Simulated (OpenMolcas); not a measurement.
# A workflow on triplet AlH3, part 2 of 2

OpenMolcas 26.06. Earlier steps stand in the parts before.

### 5 A single-point energy at SC-NEVPT2(2,2)/pcseg-0 (run 4)

The input, step4.input:

```
* AlH3 NEVPT2
>>> EXPORT MOLCAS_PRINT=2

&GATEWAY
 BasLib = $CurrDir
 Coord
 4
 bohr
 Al     0.02588925    -0.02796795    -0.00963760
 H      1.19657458     1.26781726     2.42565245
 H     -2.53374479    -1.57225214     0.19861022
 H      1.41616076     0.21864131    -2.65298651
 Basis = pcseg-0
 Group = NoSym

&SEWARD

&RASSCF
 FileOrb = $CurrDir/step2.RasOrb
 Spin = 3
 Nactel = 2 0 0
 Inactive = 7
 Ras2 = 2
 OrbListing = Nothing

&CASPT2
 SC-NEVPT2
 Frozen = 5
```

The basis set pcseg-0 is read from a file made from the Basis Set Exchange's data (not shown).

Launch:

```
export MOLCAS_MEM=1860
pymolcas step4.input > step4.log
```

Output:

```text
--- Start Module: gateway ---

                                              &GATEWAY

                       available to each process: 1.9 GB of memory, 1 thread

 Basis Set     1 Label: AL.PCSEG-0
 Basis set is read from library:.
 basistype.tbl is not found

 Basis Set     2 Label: H.PCSEG-0
 Basis set is read from library:.
 basistype.tbl is not found

++    Symmetry information:
      ---------------------

                    Character Table for C1

                             E
                    a        1  x, y, xy, Rz, z, xz, Ry, yz, Rx, I
--

++    Basis set information:
      ----------------------

      Basis set label: AL.PCSEG-0.........

      Electronic valence basis set:
      ------------------
      Associated Effective Charge  13.000000 au
      Associated Actual Charge     13.000000 au
      Nuclear Model: Point charge

      Shell  nPrim  nBasis  Cartesian Spherical Contaminant
         s       9       4        X
         p       6       3        X

      Basis set label: H.PCSEG-0.........

      Electronic valence basis set:
      ------------------
      Associated Effective Charge   1.000000 au
      Associated Actual Charge      1.000000 au
      Nuclear Model: Point charge

      Shell  nPrim  nBasis  Cartesian Spherical Contaminant
         s       3       2        X
--

++    Molecular structure info:
      -------------------------

                    ************************************************
                    **** Cartesian Coordinates / bohr, angstrom ****
                    ************************************************

     Center  Label                x              y              z                     x              y              z
        1      AL1              0.025889      -0.027968      -0.009638              0.013700      -0.014800      -0.005100
        2      H2               1.196575       1.267817       2.425652              0.633200       0.670900       1.283600
        3      H3              -2.533745      -1.572252       0.198610             -1.340800      -0.832000       0.105100
        4      H4               1.416161       0.218641      -2.652987              0.749400       0.115700      -1.403900

                    ***************************************
                    *    InterNuclear Distances / bohr    *
                    ***************************************

               1 AL1           2 H2            3 H3            4 H4
    1 AL1      0.000000
    2 H2       2.996698        0.000000
    3 H3       2.996649        5.190471        0.000000
    4 H4       2.996826        5.190526        5.190439        0.000000

                    *******************************************
                    *    InterNuclear Distances / angstrom    *
                    *******************************************

               1 AL1           2 H2            3 H3            4 H4
    1 AL1      0.000000
    2 H2       1.585784        0.000000
    3 H3       1.585759        2.746679        0.000000
    4 H4       1.585852        2.746708        2.746662        0.000000

                    **************************************
                    *    Valence Bond Angles / degree    *
                    **************************************
                          Atom centers                 Phi
                      2 H2       1 AL1      3 H3       120.00
                      2 H2       1 AL1      4 H4       120.00
                      3 H3       1 AL1      4 H4       120.00
--

            Nuclear Potential Energy             13.59219081 au

--- Stop Module: gateway /rc=_RC_ALL_IS_WELL_ ---

--- Start Module: seward ---

                                              &SEWARD

                       available to each process: 1.9 GB of memory, 1 thread

               SEWARD will generate:
                  Multipole Moment integrals up to order  2
                  Kinetic Energy integrals
                  Nuclear Attraction integrals (point charge)
                  One-Electron Hamiltonian integrals
                  Velocity integrals
                  Orbital angular momentum around (  0.0259  -0.0280  -0.0096 )
                  Velocity quadrupole around (  0.0259  -0.0280  -0.0096 )
                  Two-Electron Repulsion integrals

                   Integrals are discarded if absolute value <: 1.00E-14
                   Integral cutoff threshold is set to       <: 1.00E-16

            Nuclear Potential Energy             13.59219081 au

      Basis set specifications :
      Symmetry species         a
      Basis functions           19

--- Stop Module: seward /rc=_RC_ALL_IS_WELL_ ---

--- Start Module: rasscf ---

                                              &RASSCF

                       available to each process: 1.9 GB of memory, 1 thread

      Header of the ONEINT file:
      --------------------------

      OrdInt status: non-squared

      Cartesian coordinates in angstrom:
      -----------------------------------------------------
      No.  Label        X            Y            Z
      -----------------------------------------------------
       1   AL1        0.01370000  -0.01480000  -0.00510000
       2   H2         0.63320000   0.67090000   1.28360000
       3   H3        -1.34080000  -0.83200000   0.10510000
       4   H4         0.74940000   0.11570000  -1.40390000
      -----------------------------------------------------
      Nuclear repulsion energy =   13.59219081

++    Wave function specifications:
      -----------------------------

      Number of closed shell electrons          14
      Number of electrons in active shells       2
      Max number of holes in RAS1 space          0
      Max nr of electrons in RAS3 space          0
      Number of inactive orbitals                7
      Number of active orbitals                  2
      Number of secondary orbitals              10
      Spin quantum number                      1.0
      State symmetry                             1
--

++    Orbital specifications:
      -----------------------

      Symmetry species                           1
                                                 a
      Frozen orbitals                            0
      Inactive orbitals                          7
      Active orbitals                            2
      RAS1 orbitals                              0
      RAS2 orbitals                              2
      RAS3 orbitals                              0
      Secondary orbitals                        10
      Deleted orbitals                           0
      Number of basis functions                 19
--

++    CI expansion specifications:
      ----------------------------

      Number of CSFs                             1
      Number of determinants                     1
      Number of root(s) required                 1
      Root chosen for geometry opt.              1
      CI root used                               1

      highest root included in the CI            1
      max. size of the explicit Hamiltonian      1
--

++    Optimization specifications:
      ----------------------------

      RASSCF algorithm: Conventional
      Maximum number of macro iterations       200
      Maximum number of SX iterations          100
      Threshold for RASSCF energy            1.000E-08
      Threshold for max MO rotation          1.000E-01
      Threshold for max BLB element          1.000E-04
      Level shift parameter                  5.000E-01
      Make Quasi-Newton update
--

      The MO-coefficients are taken from the file:
      step2.RasOrb
      Title: RASSCF average (pseudo-natural) orbitals

      Total molecular charge    0.00

      ************************************************************************************************************************
      *                                            Wave function control section                                             *
      ************************************************************************************************************************

                                         RASSCF iterations: Energy and convergence statistics
                                         ----------------------------------------------------

          iter iter root      energy       change     param      element    value   shift minimum  type update hh:mm:ss
 Nr of preliminary CI iterations:   1
        1   1    3    1  -243.10998138    0.00E+00  -2.65E-06    7  11 1 -2.60E-06   0.45   0.00    SX    NO    0:00:00
        2   1    2    1  -243.10998138   -2.44E-11  -1.31E-06    7  11 1 -1.57E-06   0.45   0.00    SX    NO    0:00:00
        3   1    2    1  -243.10998138   -6.22E-12  -6.59E-07    7  11 1 -9.50E-07   0.45   0.00    SX    NO    0:00:00
        4   1    2    1  -243.10998138   -1.79E-12  -3.86E-07    7  11 1 -5.83E-07   0.45   0.00    SX    NO    0:00:00
      Convergence after  4 iterations
        5   1    2    1  -243.10998138   -5.40E-13  -3.86E-07    7  11 1 -3.60E-07   0.45   0.00    SX    NO    0:00:00

      ************************************************************************************************************************
                                                      Wave function printout:
                       occupation of active orbitals, and spin coupling of open shells (u,d: Spin up or down)
      ************************************************************************************************************************

      Note: transformation to natural orbitals
      has been made, which may change the order of the CSFs.

      printout of CI-coefficients larger than  0.05 for root  1
      energy=    -243.109981
      conf/sym  11     Coeff  Weight
             1  uu   1.00000 1.00000

      Natural orbitals and occupation numbers for root  1
      sym 1:   1.000000   1.000000

      ************************************************************************************************************************
      *                                                    Final results                                                     *
      ************************************************************************************************************************

++    Final optimization conditions:
      ------------------------------

      Average CI energy                            -243.10998138
      RASSCF energy for state  1                   -243.10998138
      Super-CI energy                                -0.00000000
      RASSCF energy change                           -0.00000000
      Max change in MO coefficients               5.624E-07
      Max non-diagonal density matrix element    -3.865E-07
      Maximum BLB matrix element                 -3.600E-07
      (orbital pair   7,  11 in symmetry   1)
      Norm of electronic gradient            5.643E-07
--

      Final state energy(ies):
      ------------------------

::    RASSCF root number  1 Total energy:   -243.10998138
      Von Neumann Entropy (Root   1) =  1.00000

      Mulliken population analysis for root number:  1
      -----------------------------------------------

++    Molecular charges:
      ------------------

      Mulliken charges per centre
      ---------------------------

                AL1     H2      H3      H4
      Total   12.6585  1.2123  1.2123  0.9168

      N-E      0.3415 -0.2123 -0.2123  0.0832

      Total electronic charge=   16.000000

      Total            charge=   -0.000000
--

      Expectation values of various properties for root number:  1
      -----------------------------------------------------------

++    Molecular properties:
      ---------------------

      Charge (e):
                      =   -0.0000
      Dipole Moment (debye):
      Origin of the operator (angstrom)=    0.0137   -0.0148   -0.0051
                   X=  1.4577E+00               Y=  2.5611E-01               Z= -2.7685E+00           Total=  3.1393E+00
      Quadrupole Moment (debye*angstrom):
      Origin of the operator (angstrom)=    0.0137   -0.0148   -0.0051
                  XX= -1.9176E+01              XY= -9.2553E-02              XZ= -2.8111E+00              YY= -2.0294E+01
                  YZ= -6.4920E-01              ZZ= -1.5388E+01
      In traceless form (debye*angstrom)
                  XX= -1.3349E+00              XY= -1.3883E-01              XZ= -4.2167E+00              YY= -3.0120E+00
                  YZ= -9.7380E-01              ZZ=  4.3469E+00
--

      Mulliken spin population analysis for root number:  1
      ---------------------------------------------------

++    Molecular charges:
      ------------------

      Mulliken spin population per centre
      ---------------------------

                AL1     H2      H3      H4
      Total    1.0645  0.0402  0.0402  0.8551

      Total electronic spin=    2.000000
--

      Average orbitals are written to the RASORB file
      Natural orbitals for root   1 are written to the RASORB.1 file
      Spin density orbitals for root   1 are written to the SPDORB.1 file

--- Stop Module: rasscf /rc=_RC_ALL_IS_WELL_ ---

--- Start Module: caspt2 ---

                                              &CASPT2

                       available to each process: 1.9 GB of memory, 1 thread

 ###############################################################################
 ###    WARNING: User changed nr of frozen orbitals.                         ###
 ###############################################################################

++    Wave function specifications:
      -----------------------------

      Number of closed shell electrons           4
      Number of electrons in active shells       2
      Max number of holes in RAS1 space          0
      Max number of electrons in RAS3 space      0
      Number of inactive orbitals                2
      Number of active orbitals                  2
      Number of secondary orbitals              10
      Spin quantum number                      1.0
      State symmetry                             1
      Number of CSFs                             1
      Number of CASSCF root(s) available         1
      NEVPT2 state passed to geometry opt.       1
      A file JOBMIX will be created
      This is a high spin open shell RHF reference function
--

++    Orbital specifications:
      -----------------------

      Symmetry species                           1
                                                 a
      Frozen orbitals                            5
      Inactive orbitals                          2
      Active orbitals                            2
      Secondary orbitals                        10
      Deleted orbitals                           0
      Number of basis functions                 19
--

++    NEVPT2 specifications:
      ----------------------

      Type of calculation                        SS-NEVPT2
      Internal contraction for energies          partially and strongly contracted
                                                 (PC-NEVPT2 and SC-NEVPT2)
      Denominator threshold for SC-NEVPT2        1.00E-09
      Fock operator                              state-specific
      0th-order Hamiltonian                      DYALL
      IPEA shift                                 0.00
      Real shift                                 0.00
      Imaginary shift                            0.00
      The input orbitals will be transformed to quasi-canonical
--

--------------------------------------------------------------------------------
 Estimated memory requirements:
  POLY3 :                   250042
  RHS:                      250835
  SIGMA :                   250880
  PRPCTL:                        0
 Available workspace:    232491907

++ NEVPT2 computation for group   1

********************************************************************************
 Multi-State initialization phase begins for group   1
--------------------------------------------------------------------------------
********************************************************************************
 Compute H0 matrices for state    1
--------------------------------------------------------------------------------
--------------------------------------------------------------------------------
 H0 matrices have been computed.

********************************************************************************
  NEVPT2 EQUATION SOLUTION
--------------------------------------------------------------------------------
 ###############################################################################
 ###    Location: AixRd                                                      ###
 ###    File: LUCIEX                                                         ###
 ###    Premature abort while reading buffer from disk                       ###
 ###    End of file reached                                                  ###
 ###############################################################################
 ###############################################################################

--- Stop Module: caspt2 /rc=-6 ---

.########################.
.# Non-zero return code #.
.########################.

    Timing: Wall=1.57 User=1.16 System=0.40
```

Run time: 1.8 s. Hardware: 1 thread of Arm Neoverse V1, shared host; peak memory 0.37 GiB.

The job broke off with an error.

### 6 A single-point energy at MRCI(2,2)/pcseg-0 (run 5)

The input, step5.input:

```
* AlH3 MRCI
&gateway
baslib
$CurrDir
coord
4
bohr
Al     0.02588925    -0.02796795    -0.00963760
H      1.19657458     1.26781726     2.42565245
H     -2.53374479    -1.57225214     0.19861022
H      1.41616076     0.21864131    -2.65298651
basis
pcseg-0
group
NoSym
&seward
&rasscf
fileorb
$CurrDir/step2.RasOrb
spin
3
nactel
2 0 0
inactive
7
ras2
2
orblisting
Nothing
&motra
lumorb
frozen
5
&guga
electrons
6
spin
3
inactive
2
active
2
ciall
1
&mrci
sdci
```

The basis set pcseg-0 is read from a file made from the Basis Set Exchange's data (not shown).

Launch:

```
export MOLCAS_MEM=1860
pymolcas step5.input > step5.log
```

Output, shortened:

```text
--- Start Module: gateway ---
[...]
--- Stop Module: gateway /rc=_RC_ALL_IS_WELL_ ---
[...]
      Basis functions           19
[...]
      Number of active orbitals                  2
[...]
      Spin quantum number                      1.0
[...]
      Active orbitals                            2
[...]
      Number of CSFs                             1
[...]
      Number of root(s) required                 1
[...]
      Convergence after  4 iterations
[...]
      printout of CI-coefficients larger than  0.05 for root  1
      energy=    -243.109981
      conf/sym  11     Coeff  Weight
             1  uu   1.00000 1.00000
      Natural orbitals and occupation numbers for root  1
      sym 1:   1.000000   1.000000
      ************************************************************************************************************************
      *                                                    Final results                                                     *
[...]
::    RASSCF root number  1 Total energy:   -243.10998138
[...]
      Dipole Moment (debye):
      Origin of the operator (angstrom)=    0.0137   -0.0148   -0.0051
                   X=  1.4577E+00               Y=  2.5611E-01               Z= -2.7685E+00           Total=  3.1393E+00
      Quadrupole Moment (debye*angstrom):
[...]
      *** WARNING: Default frozen orbitals is overwritten by user input.
      *** Default values:   2
[...]
--- Start Module: guga ---
[...]
--- Stop Module: guga /rc=_RC_ALL_IS_WELL_ ---
--- Start Module: mrci ---
[...]
       (But an ACPF correction will be computed)
       USE THE DEFAULT ACPF G-VALUE GFAC=  0.33333333333333331
[...]
                      CI ENERGY:  -243.17016929
[...]
                ACPF CORRECTION:    -0.00371510
[...]
      Total electronic charge=   16.000000
      Total            charge=    0.000000
[...]
     ACPF CORRECTION:     -0.00371510
[...]
  CI State   1     Total energy:   -243.17016929     QDav:     -0.00575011     QACPF:     -0.00371510
[...]
--- Stop Module: mrci /rc=_RC_ALL_IS_WELL_ ---
[...]
```

Wall time 1.9 s (1 thread of Arm Neoverse V1, shared host); peak memory 0.37 GiB.

### 7 What came out

The summary covers parts 1 to 2.

| quantity | value |
| --- | --- |
| run 1, UHF/pcseg-0: total energy | -243.11156 Eh |
| run 1, UHF/pcseg-0: dipole moment | 3.05 D |
| run 1, UHF/pcseg-0: HOMO energy (highest over α and β) | -6.17 eV |
| run 1, UHF/pcseg-0: LUMO energy (lowest over α and β) | -3.62 eV |
| run 1, UHF/pcseg-0: ⟨S²⟩ | 2.005 |
| run 2, CASSCF(2,2)/pcseg-0: total energy | -243.10998 Eh |
| run 2, CASSCF(2,2)/pcseg-0: dipole moment (CASSCF density) | 3.14 D |
| run 3, CASPT2(2,2)/pcseg-0: total energy | -243.14871 Eh |
| run 3, CASPT2(2,2)/pcseg-0: dipole moment (CASSCF density) | 3.14 D |
| run 5, MRCI(2,2)/pcseg-0: total energy | -243.17017 Eh |
| run 5, MRCI(2,2)/pcseg-0: dipole moment (CASSCF density) | 3.14 D |
| run 4, SC-NEVPT2(2,2)/pcseg-0 | no result (crashed) |

In words: Mulliken charges (run 5, MRCI(2,2)/pcseg-0) of the CASSCF density run from -0.21 on H2 to +0.34 on Al1. 1 of the 5 runs did not end normally.
